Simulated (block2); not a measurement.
# CH5BS (SMILES CBS), step by step

Aim: the energy (singlet CH5BS, DMRG-CASCI(10 orbitals)/pcseg-1), then a single-point energy (doublet CH5BS−, DMRG-CASCI(10 orbitals)/pcseg-1), then a single-point energy (singlet CH5BS, DMRG-CASCI(10 orbitals)/pcseg-1) of CH5BS and its partners. Input form: a Python script.

The calculation is run with block2 0.5.4.

## 1. The system as given

CH5BS has 8 atoms, charge 0, and is taken as a singlet. As SMILES, `CBS`. Geometry: relaxed at PBE0-D4/def2-TZVP.

Bond lengths: C1–B2 1.558 Å, B2–S3 1.782 Å, C1–H4 1.096 Å, C1–H5 1.096 Å, C1–H6 1.092 Å, B2–H7 1.195 Å, S3–H8 1.343 Å. Angles: C1–B2–S3 119.7°, C1–B2–H7 121.8°, S3–B2–H7 118.5°, B2–C1–H4 109.6°, B2–C1–H5 109.5°, B2–C1–H6 115.2°, B2–S3–H8 98.9°, H4–C1–H5 105.3°, H4–C1–H6 108.4°, H5–C1–H6 108.4°.

## 2. A single-point energy at DMRG-CASCI(10 orbitals)/pcseg-1 (start occupation bias 0.3) (run 1)

dmrg.py reads:

```python
import numpy as np
from pyscf import gto, mcscf, mp, scf
from pyblock2._pyscf.ao2mo import integrals as itg
from pyblock2.driver.core import DMRGDriver, SymmetryTypes

mol = gto.M(atom="""
C     -1.19562972     1.60229878    -0.50228920
B      0.64742017    -0.68370291    -0.29158474
S      1.13024520    -2.16940559     2.69191486
H     -2.67188377     1.17673246    -1.89180482
H     -0.18292549     3.23974647    -1.26668342
H     -2.10383209     2.16298052     1.26290397
H      1.76179167    -1.48381295    -2.08587970
H      2.78885781    -3.95274013     1.97816531
""", basis="pcseg-1", unit="bohr", spin=0, verbose=3, max_memory=2000)
print("nao                           : %d" % (mol.nao))
mf = scf.RHF(mol)
mf.conv_tol = 1e-10
mf.max_cycle = 200
mf.kernel()
if not mf.converged:
    mf = mf.newton().run(mf.mo_coeff, mf.mo_occ)
print(f"SCF energy                    : {mf.e_tot:.10f}")
occ_no, mo = mcscf.addons.make_natural_orbitals(mp.MP2(mf, frozen=7).run())
mf.mo_coeff = mo
ncas, n_elec, spin, ecore, h1e, g2e, orb_sym = itg.get_rhf_integrals(mf, ncore=11, ncas=10, pg_symm=False, g2e_symm=1)
drv = DMRGDriver(scratch="./tmp", symm_type=SymmetryTypes.SU2, stack_mem=1500 << 20, n_threads=1)
idx = drv.orbital_reordering(h1e, g2e, method="gaopt")
print("orbital order:", idx.tolist())
h1e = h1e[np.ix_(idx, idx)]
g2e = g2e[np.ix_(idx, idx, idx, idx)]
orb_sym = np.array(orb_sym)[idx]
drv.initialize_system(n_sites=ncas, n_elec=n_elec, spin=spin, orb_sym=orb_sym)
mpo = drv.get_qc_mpo(h1e=h1e, g2e=g2e, ecore=ecore, iprint=1)
occs = np.array([1.7] * 5 + [0.3] * 5)[idx]
mps = drv.get_random_mps(tag="GS", bond_dim=75, nroots=1, occs=occs)
bond_dims = [75] * 4 + [100] * 3
noises = [0.0001] * 4 + [1e-05] * 3 + [0]
thrds = [1e-08] * 7
e = drv.dmrg(mpo, mps, n_sweeps=13, tol=1e-07, bond_dims=bond_dims, noises=noises, thrds=thrds, iprint=1)
ms, dws, es = drv.get_dmrg_results()
print("max discarded weight          : %.3e" % (dws[-1]))
print("E(final)                      : %.10f" % (e))
dm1 = drv.get_1pdm(mps)
print("natural occupations           :", np.round(np.linalg.eigvalsh(dm1)[::-1], 5).tolist())
c_act = mf.mo_coeff[:, 11:21][:, idx]
dm_ao = c_act @ dm1 @ c_act.T + 2 * mf.mo_coeff[:, :11] @ mf.mo_coeff[:, :11].T
print("dipole moment (debye)         :", np.round(scf.hf.dip_moment(mol, dm_ao, verbose=0), 4).tolist())
print(f"largest bipartite entropy     : {max(drv.get_bipartite_entanglement(mps)):.4f}")
csf, coef = drv.get_csf_coefficients(mps, cutoff=0.05, iprint=1)
print(f"leading coefficient squared   : {np.max(np.abs(coef)) ** 2:.4f}")
ci = mcscf.CASCI(mf, 10, (5, 5))
ci.fix_spin_(ss=0)
ci.fcisolver.conv_tol = 1e-10
ci.fcisolver.max_cycle = 200
ci.kernel()
print("FCI energy                    : %.10f" % (ci.e_tot))
```

The run is started by

```console
python dmrg.py
```

What it wrote:

```text
nao                           : 71
converged SCF energy = -462.977140952884
SCF energy                    : -462.9771409529
E(RMP2) = -463.335077462333  E_corr = -0.357936509449204
E(SCS-RMP2) = -463.338734605806  E_corr = -0.361593652922216
orbital order: [0, 9, 6, 3, 8, 7, 2, 1, 4, 5]
integral symmetrize error =  0.0
integral cutoff error =  0.0
mpo terms =       6133

[... 37 lines left out ...]
Sweep =    7 | Direction = backward | Bond dimension =  100 | Noise =  0.00e+00 | Dav threshold =  1.00e-08
Time elapsed =      3.831 | E =    -463.0376923775 | DE = -1.81e-08 | DW = 1.12843e-07

max discarded weight          : 1.128e-07
E(final)                      : -463.0376923775
natural occupations           : [1.99026, 1.98765, 1.97955, 1.9792, 1.97637, 0.02648, 0.0205, 0.01714, 0.01184, 0.01102]
dipole moment (debye)         : [0.3399, -0.1313, -0.9186]
largest bipartite entropy     : 0.1790
DTRIE T =      0.001
Number of CSF =          5 (cutoff =      0.05)
Sum of weights of included CSF =    0.972100474210430

CSF          0 2002002220  =    0.978038654763937
CSF          1 20+-0022+-  =   -0.070268934564725
CSF          2 0202002220  =   -0.063981216625193
CSF          3 2020002220  =   -0.059069776385536
CSF          4 2002002202  =   -0.054957313162497
leading coefficient squared   : 0.9566
CASCI E = -463.037692558678  E(CI) = -18.2506256326725  S^2 = 0.0000000
FCI energy                    : -463.0376925587
```

Run time: 8.4 s. Hardware: 1 thread of Arm Neoverse V2, shared host; peak memory 0.29 GiB.

## 3. The doublet anion: a single-point energy at DMRG-CASCI(10 orbitals)/pcseg-1 (start occupation bias 0.2) (run 4)

job.py reads:

```python
import numpy as np
from pyscf import gto, mcscf, mp, scf
from pyblock2._pyscf.ao2mo import integrals as itg
from pyblock2.driver.core import DMRGDriver, SymmetryTypes

geom = """
C     -0.632700     0.847900    -0.265800
B      0.342600    -0.361800    -0.154300
S      0.598100    -1.148000     1.424500
H     -1.413900     0.622700    -1.001100
H     -0.096800     1.714400    -0.670300
H     -1.113300     1.144600     0.668300
H      0.932300    -0.785200    -1.103800
H      1.475800    -2.091700     1.046800
"""
mol = gto.M(
    atom=geom,
    basis="pcseg-1",
    charge=-1,
    spin=1,
    verbose=4,
    max_memory=2000,
)
print("nao                      = %d" % (mol.nao))
mf = scf.ROHF(mol)
mf.conv_tol = 1e-10
mf.max_cycle = 200
mf.kernel()
if not mf.converged:
    mf = mf.newton().run(mf.mo_coeff, mf.mo_occ)
print("E(HF)                    = %.10f" % (mf.e_tot))
# rotate to MP2 natural orbitals
occ_no, mo = mcscf.addons.make_natural_orbitals(mp.MP2(mf.to_uhf(), frozen=7).run())
mf.mo_coeff = mo
ncas, n_elec, spin, ecore, h1e, g2e, orb_sym = itg.get_rhf_integrals(mf, ncore=11, ncas=10, pg_symm=False, g2e_symm=1)
dmrg = DMRGDriver(scratch="./tmp", symm_type=SymmetryTypes.SU2, stack_mem=1500 << 20, n_threads=1)
# order the orbitals along the chain
idx = dmrg.orbital_reordering(h1e, g2e, method="fiedler")
print("orbital order:", idx.tolist())
h1e = h1e[np.ix_(idx, idx)]
g2e = g2e[np.ix_(idx, idx, idx, idx)]
orb_sym = np.array(orb_sym)[idx]
dmrg.initialize_system(n_sites=ncas, n_elec=n_elec, spin=spin, orb_sym=orb_sym)
mpo = dmrg.get_qc_mpo(h1e=h1e, g2e=g2e, ecore=ecore, iprint=0)
occs = np.array([1.8] * 5 + [1.0] * 1 + [0.2] * 4)[idx]
psi = dmrg.get_random_mps(tag="GS", bond_dim=50, nroots=1, occs=occs)
bond_dims = [50] * 2 + [75] * 3 + [100] * 4
noises = [0.0001] * 2 + [0.0001] * 3 + [1e-05] * 4 + [0]
thrds = [1e-09] * 9
e = dmrg.dmrg(mpo, psi, n_sweeps=15, tol=1e-06, bond_dims=bond_dims, noises=noises, thrds=thrds, iprint=1)
ms, dws, es = dmrg.get_dmrg_results()
print("discarded weight         = %.3e" % (dws[-1]))
print(f"total energy             = {e:.10f}")
dm1 = dmrg.get_1pdm(psi)
print("natural occupations      =", np.round(np.linalg.eigvalsh(dm1)[::-1], 5).tolist())
c_act = mf.mo_coeff[:, 11:21][:, idx]
dm_ao = c_act @ dm1 @ c_act.T + 2 * mf.mo_coeff[:, :11] @ mf.mo_coeff[:, :11].T
print("dipole / D               =", np.round(scf.hf.dip_moment(mol, dm_ao, verbose=0), 4).tolist())
print("max block entropy        = %.4f" % (max(dmrg.get_bipartite_entanglement(psi))))
csf, coef = dmrg.get_csf_coefficients(psi, cutoff=0.1, iprint=1)
print(f"leading coefficient squared = {np.max(np.abs(coef)) ** 2:.4f}")
# exact diagonalisation in the same space
ci = mcscf.CASCI(mf, 10, (6, 5))
ci.fix_spin_(ss=0.75)
ci.fcisolver.conv_tol = 1e-10
ci.fcisolver.max_cycle = 200
ci.kernel()
print(f"E(FCI)                   = {ci.e_tot:.10f}")
```

The run is started by

```console
python job.py
```

What it wrote:

```text
[INPUT] verbose = 4
[... 66 lines left out ...]
converged SCF energy = -462.903134975577
[... 42 lines left out ...]
discarded weight         = 1.067e-06
total energy             = -462.9387029331
[... 1 line left out ...]
dipole / D               = [-1.356, 2.1152, -1.6563]
[... 3 lines left out ...]
Sum of weights of included CSF =    0.973038091585986
[... 1 line left out ...]
CSF          0 200222-002  =    0.986426931701475
leading coefficient squared = 0.9730

******** <class 'pyscf.mcscf.casci.CASCI'> ********
CAS (6e+5e, 10o), ncore = 11, nvir = 50
natorb = False
canonicalization = True
sorting_mo_energy = False
max_memory 2000 MB (current use 201 MB)
******** <class 'pyscf.fci.addons.SpinPenaltyFCISolver'> ********
max. cycles = 200
conv_tol = 1e-10
davidson only = True
linear dependence = 1e-12
level shift = 0.001
max iter space = 12
max_memory 2000 MB
nroots = 1
pspace_size = 400
spin = None
Density matrix diagonal elements [1.98794849 1.98945386 1.99504804 1.98777428 1.98702256 1.00271231
 0.02155428 0.01238661 0.01227297 0.00382661]
CASCI converged
CASCI E = -462.938706432212  E(CI) = -18.3103605898536  S^2 = 0.7500000
E(FCI)                   = -462.9387064322
```

Run time: 9.2 s. Hardware: 1 thread of Arm Neoverse V2, shared host; peak memory 0.27 GiB.

## 4. The distorted shape: a single-point energy at DMRG-CASCI(10 orbitals)/pcseg-1 (start occupation bias 0.2) (run 5)

dmrg.py reads:

```python
import numpy as np
from pyscf import gto, mcscf, mp, scf
from pyblock2._pyscf.ao2mo import integrals as itg
from pyblock2.driver.core import DMRGDriver, SymmetryTypes

mol = gto.M(atom="""
C
B 1 1.557888
S 2 1.782134 1 119.71704
H 1 1.4251 2 109.55 3 -122.51361
H 1 1.096189 4 105.26394 2 117.67556
H 1 1.091581 5 108.43064 4 -115.86749
H 2 1.195225 1 121.8089 6 -179.99353
H 3 1.342976 2 98.89027 7 0.00275
""", basis="pcseg-1", spin=0, verbose=3, max_memory=2000)
print("nao = %d" % (mol.nao))
mf = scf.RHF(mol)
mf.conv_tol = 1e-10
mf.max_cycle = 200
mf.kernel()
if not mf.converged:
    mf = mf.newton().run(mf.mo_coeff, mf.mo_occ)
print(f"E(SCF) = {mf.e_tot:.10f}")
occ_no, mo = mcscf.addons.make_natural_orbitals(mp.MP2(mf, frozen=7).run())
mf.mo_coeff = mo
ncas, n_elec, spin, ecore, h1e, g2e, orb_sym = itg.get_rhf_integrals(mf, ncore=11, ncas=10, pg_symm=False, g2e_symm=1)
dmrg = DMRGDriver(scratch="./tmp", symm_type=SymmetryTypes.SU2, stack_mem=1500 << 20, n_threads=1)
idx = dmrg.orbital_reordering(h1e, g2e, method="fiedler")
print("orbital order:", idx.tolist())
h1e = h1e[np.ix_(idx, idx)]
g2e = g2e[np.ix_(idx, idx, idx, idx)]
orb_sym = np.array(orb_sym)[idx]
dmrg.initialize_system(n_sites=ncas, n_elec=n_elec, spin=spin, orb_sym=orb_sym)
mpo = dmrg.get_qc_mpo(h1e=h1e, g2e=g2e, ecore=ecore, iprint=0)
occs = np.array([1.8] * 5 + [0.2] * 5)[idx]
psi = dmrg.get_random_mps(tag="GS", bond_dim=25, nroots=1, occs=occs)
bond_dims = [25] * 2 + [50] * 2 + [100] * 4
noises = [0.0001] * 2 + [0.0001] * 2 + [1e-05] * 4 + [0]
thrds = [1e-07] * 8
e = dmrg.dmrg(mpo, psi, n_sweeps=14, tol=1e-06, bond_dims=bond_dims, noises=noises, thrds=thrds, iprint=1)
ms, dws, es = dmrg.get_dmrg_results()
print("max discarded weight = %.3e" % (dws[-1]))
print(f"E(final) = {e:.10f}")
dm1 = dmrg.get_1pdm(psi)
print("NOONs =", np.round(np.linalg.eigvalsh(dm1)[::-1], 5).tolist())
c_act = mf.mo_coeff[:, 11:21][:, idx]
dm_ao = c_act @ dm1 @ c_act.T + 2 * mf.mo_coeff[:, :11] @ mf.mo_coeff[:, :11].T
print("dipole / D =", np.round(scf.hf.dip_moment(mol, dm_ao, verbose=0), 4).tolist())
print("max block entropy = %.4f" % (max(dmrg.get_bipartite_entanglement(psi))))
csf, coef = dmrg.get_csf_coefficients(psi, cutoff=0.05, iprint=1)
print(f"c0^2 = {np.max(np.abs(coef)) ** 2:.4f}")
ci = mcscf.CASCI(mf, 10, (5, 5))
ci.fix_spin_(ss=0)
ci.fcisolver.conv_tol = 1e-10
ci.fcisolver.max_cycle = 200
ci.kernel()
print("exact diagonalisation = %.10f" % (ci.e_tot))
```

The run is started by

```console
python dmrg.py
```

What it wrote:

```text
nao = 71
converged SCF energy = -462.936006898591
E(SCF) = -462.9360068986
E(RMP2) = -463.296556633994  E_corr = -0.360549735402699
E(SCS-RMP2) = -463.300897850955  E_corr = -0.364890952363437
orbital order: [3, 7, 5, 2, 4, 8, 6, 1, 9, 0]

Sweep =    0 | Direction =  forward | Bond dimension =   25 | Noise =  1.00e-04 | Dav threshold =  1.00e-07
Time elapsed =      0.099 | E =    -462.9949654925 | DW = 4.42736e-06

Sweep =    1 | Direction = backward | Bond dimension =   25 | Noise =  1.00e-04 | Dav threshold =  1.00e-07
Time elapsed =      0.231 | E =    -463.0047220195 | DE = -9.76e-03 | DW = 7.12693e-05

Sweep =    2 | Direction =  forward | Bond dimension =   50 | Noise =  1.00e-04 | Dav threshold =  1.00e-07
Time elapsed =      0.428 | E =    -463.0071645369 | DE = -2.44e-03 | DW = 1.47650e-05

Sweep =    3 | Direction = backward | Bond dimension =   50 | Noise =  1.00e-04 | Dav threshold =  1.00e-07
Time elapsed =      0.677 | E =    -463.0073784796 | DE = -2.14e-04 | DW = 2.14685e-05

Sweep =    4 | Direction =  forward | Bond dimension =  100 | Noise =  1.00e-05 | Dav threshold =  1.00e-07
Time elapsed =      1.107 | E =    -463.0075362741 | DE = -1.58e-04 | DW = 2.19546e-06

Sweep =    5 | Direction = backward | Bond dimension =  100 | Noise =  1.00e-05 | Dav threshold =  1.00e-07
Time elapsed =      1.713 | E =    -463.0075546898 | DE = -1.84e-05 | DW = 4.84894e-06

Sweep =    6 | Direction =  forward | Bond dimension =  100 | Noise =  1.00e-05 | Dav threshold =  1.00e-07
Time elapsed =      2.316 | E =    -463.0075575638 | DE = -2.87e-06 | DW = 5.37512e-06

Sweep =    7 | Direction = backward | Bond dimension =  100 | Noise =  1.00e-05 | Dav threshold =  1.00e-07
Time elapsed =      2.922 | E =    -463.0075576138 | DE = -5.00e-08 | DW = 5.09995e-06

Sweep =    8 | Direction =  forward | Bond dimension =  100 | Noise =  0.00e+00 | Dav threshold =  1.00e-07
Time elapsed =      3.465 | E =    -463.0075576256 | DE = -1.18e-08 | DW = 4.90471e-06

max discarded weight = 4.905e-06
E(final) = -463.0075576256
NOONs = [1.99111, 1.97989, 1.97893, 1.97625, 1.95992, 0.03996, 0.02631, 0.01983, 0.01725, 0.01055]
dipole / D = [0.3867, 0.2025, -0.7876]
max block entropy = 0.2268
mps center changed (temporarily)
DTRIE T =      0.001
Number of CSF =          4 (cutoff =      0.05)
Sum of weights of included CSF =    0.954845419647383

CSF          0 2002200202  =   -0.971346440734264
CSF          1 202+-00202  =    0.069499609748758
CSF          2 2020200202  =    0.063107682744278
CSF          3 2022000202  =    0.050187013695562
c0^2 = 0.9435
CASCI E = -463.007562152167  E(CI) = -17.8912987958653  S^2 = 0.0000000
exact diagonalisation = -463.0075621522
```

Run time: 6.3 s. Hardware: 1 thread of Arm Neoverse V2, shared host; peak memory 0.29 GiB.

## 5. Outcome

| quantity | value |
| --- | --- |
| run 1, DMRG-CASCI(10 orbitals)/pcseg-1: total energy | -463.03769 Eh |
| run 1, DMRG-CASCI(10 orbitals)/pcseg-1: dipole moment (of the density that the program reports) | 0.99 D |
| doublet anion: total energy | -462.93870 Eh |
| distorted shape: total energy | -463.00756 Eh |
| distorted shape: dipole moment (of the density that the program reports) | 0.90 D |
